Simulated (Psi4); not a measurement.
# B3LYP/cc-pVTZ run of SiH4 (silane)

Aim: the vertical singlet–triplet gap of SiH4 (silane) at B3LYP/cc-pVTZ, from 2 runs. 

The calculation is run with Psi4 1.11.

3 further runs of the same task are left out: 3 that didn't finish.

### 1 The structure to begin with

The species is SiH4 (5 atoms), meant as a singlet with charge 0. SMILES: `[SiH4]`. The shape is that of a PBE0-D4/def2-TZVP optimisation.

Bond lengths: Si1–H2 1.485 Å, Si1–H3 1.485 Å, Si1–H4 1.485 Å, Si1–H5 1.485 Å. Angles: H2–Si1–H3 109.5°, H2–Si1–H4 109.5°, H2–Si1–H5 109.5°, H3–Si1–H4 109.5°, H3–Si1–H5 109.5°, H4–Si1–H5 109.5°.

### 2 A single-point energy at B3LYP/cc-pVTZ

The input, input.inp:

```
memory 1600 MB

molecule {
  0 1
  Si     0.000000     0.000000    -0.000100
  H      0.967600    -0.688400     0.890900
  H     -1.331000     0.044900     0.656000
  H     -0.105100    -0.740300    -1.282600
  H      0.468500     1.383800    -0.264200
  symmetry c1
}

set {
  basis cc-pVTZ
  puream true
  e_convergence 1e-09
  d_convergence 1e-08
  scf_type pk
  dft_radial_points 99
  dft_spherical_points 590
}

e, wfn = energy("b3lyp", return_wfn=True)
oeprop(wfn, "LOWDIN_CHARGES", "DIPOLE", "MULLIKEN_CHARGES")
```

Started as:

```sh
$ psi4 -i input.inp -o input.out -n 1
```

input.out, cut to the lines that bear on the results:

```text
[...]
  Running in c1 symmetry.
[...]
  Nuclear repulsion =   21.270588269772578
[...]
  Multiplicity = 1
[...]
  Nalpha       = 9
  Nbeta        = 9
[...]
    Number of basis functions: 90
[...]
   @RKS iter   1:  -291.87444447605020   -3.35071e-01   3.25234e-03 DIIS/ADIIS
[...]
   @RKS iter   7:  -291.91833413687817   -9.87939e-11   3.91554e-09 DIIS
[...]
    Orbital Energies [Eh]
    ---------------------
    Doubly Occupied:
       1A    -66.132749     2A     -5.279388     3A     -3.637523
       4A     -3.637523     5A     -3.637523     6A     -0.549893
       7A     -0.355093     8A     -0.355075     9A     -0.355059
[...]
  @RKS Final Energy:  -291.91833413687817
   => Energetics <=
    Nuclear Repulsion Energy =             21.2705882697725777
    One-Electron Energy =                -445.6286392083209194
    Two-Electron Energy =                 150.4881237524918163
    DFT Exchange-Correlation Energy =     -18.0484069508216649
    Empirical Dispersion Energy =           0.0000000000000000
    VV10 Nonlocal Energy =                  0.0000000000000000
    Total Energy =                       -291.9183341368782294
[...]
 Multipole Moments:
 ------------------------------------------------------------------------------------
     Multipole            Electronic (a.u.)      Nuclear  (a.u.)        Total (a.u.)
 ------------------------------------------------------------------------------------
 L = 1.  Multiply by 2.5417464519 to convert [e a0] to [Debye]
 Dipole X            :         -0.0000013            0.0000000           -0.0000013
 Dipole Y            :         -0.0000077            0.0000000           -0.0000077
 Dipole Z            :         -0.0006128            0.0004094           -0.0002035
 Magnitude           :                                                    0.0002036
[...]
  Mulliken Charges: (a.u.)
   Center  Symbol    Alpha    Beta     Spin     Total
       1    SI     6.93764  6.93764  0.00000  0.12471
       2     H     0.51559  0.51559  0.00000 -0.03118
       3     H     0.51559  0.51559  0.00000 -0.03118
       4     H     0.51558  0.51558  0.00000 -0.03116
       5     H     0.51559  0.51559  0.00000 -0.03119
   Total alpha =  9.00000, Total beta =  9.00000, Total charge =  0.00000
  Lowdin Charges: (a.u.)
   Center  Symbol    Alpha    Beta     Spin     Total
       1    SI     6.76408  6.76408  0.00000  0.47184
[...]
```

Wall time 13 s (1 thread of Intel Xeon Platinum 8223CL at 3.00GHz (Skylake/Cascade Lake), shared host); peak memory 0.89 GiB.

### 3 The triplet: energy and forces at UB3LYP/cc-pVTZ

The input, input.inp:

```
memory 1.6 GB

molecule system {
  0 3
  Si     0.00000000     0.00000000    -0.00018897
  H      1.82849900    -1.30088746     1.68355700
  H     -2.51522547     0.08484870     1.23966034
  H     -0.19861022    -1.39896425    -2.42376273
  H      0.88533669     2.61500301    -0.49926564
  units bohr
  symmetry c1
  no_reorient
  no_com
}

set basis cc-pVTZ
set reference uks
set puream true
set e_convergence 1e-09
set d_convergence 1e-08
set scf_type pk
set dft_radial_points 99
set dft_spherical_points 590
set maxiter 100

result, w = gradient("b3lyp", return_wfn=True)
oeprop(w, "DIPOLE", "MULLIKEN_CHARGES", "MAYER_INDICES", title="B3LYP")
print_variables()
```

Started as:

```sh
$ psi4 -n 1 input.inp input.out
```

input.out, cut to the lines that bear on the results:

```text
[...]
  Running in c1 symmetry.
[...]
  Nuclear repulsion =   21.270588284971325
[...]
  Multiplicity = 3
[...]
  Nalpha       = 10
  Nbeta        = 8
[...]
    Number of basis functions: 90
[...]
   @UKS iter   1:  -291.54176935150696   -2.39539e-03   3.31303e-03 ADIIS/DIIS
[...]
   @UKS iter  38:  -291.59729428728491    6.84963e-11   4.51578e-09 DIIS
[...]
   @S^2 Observed:                2.010288304E+00
[...]
  @UKS Final Energy:  -291.59729428728491
   => Energetics <=
    Nuclear Repulsion Energy =             21.2705882849713248
    One-Electron Energy =                -444.7303929419214228
    Two-Electron Energy =                 149.8441457731775017
    DFT Exchange-Correlation Energy =     -17.9816354035123283
    Empirical Dispersion Energy =           0.0000000000000000
    VV10 Nonlocal Energy =                  0.0000000000000000
    Total Energy =                       -291.5972942872849103
[...]
  -Total Gradient:
     Atom            X                  Y                   Z
    ------   -----------------  -----------------  -----------------
       1       -0.020916036014    -0.036754398951     0.088287622917
       2       -0.005856336566     0.011961131866    -0.058995605190
       3        0.029965348733     0.030444473255    -0.043000259415
       4        0.013593529994    -0.006415120607     0.008942258033
       5       -0.016786017057     0.000764063185     0.004765783947
[...]
 Multipole Moments:
 ------------------------------------------------------------------------------------
     Multipole            Electronic (a.u.)      Nuclear  (a.u.)        Total (a.u.)
 ------------------------------------------------------------------------------------
 L = 1.  Multiply by 2.5417464519 to convert [e a0] to [Debye]
 Dipole X            :         -0.1245011            0.0000000           -0.1245011
 Dipole Y            :         -0.2194520            0.0000000           -0.2194520
 Dipole Z            :          0.5294945           -0.0024566            0.5270379
 Magnitude           :                                                    0.5843190
[...]
```

It took 74 s on 1 thread of Intel Xeon Platinum 8223CL at 3.00GHz (Skylake/Cascade Lake), shared host; peak memory 0.89 GiB.

### 4 Summary of results

Level: B3LYP/cc-pVTZ.

| quantity | value |
| --- | --- |
| singlet: total energy | -291.91833 Eh |
| singlet: dipole moment | 0.00 D |
| singlet: HOMO energy | -9.66 eV |
| singlet: LUMO energy | 0.94 eV |
| singlet: HOMO–LUMO gap | 10.61 eV |
| triplet: total energy | -291.59729 Eh |
| triplet: dipole moment | 1.49 D |
| triplet: HOMO energy (highest over α and β) | -1.42 eV |
| triplet: ⟨S²⟩ | 2.010 |
| triplet: largest force on an atom | 5.034 eV/Å |
| vertical energy of the triplet above the singlet | 8.736 eV |

In words: At this shape the triplet lies 8.74 eV (201 kcal/mol) above the singlet. Mulliken charges (triplet) run from -0.28 on Si1 to +0.07 on H2.
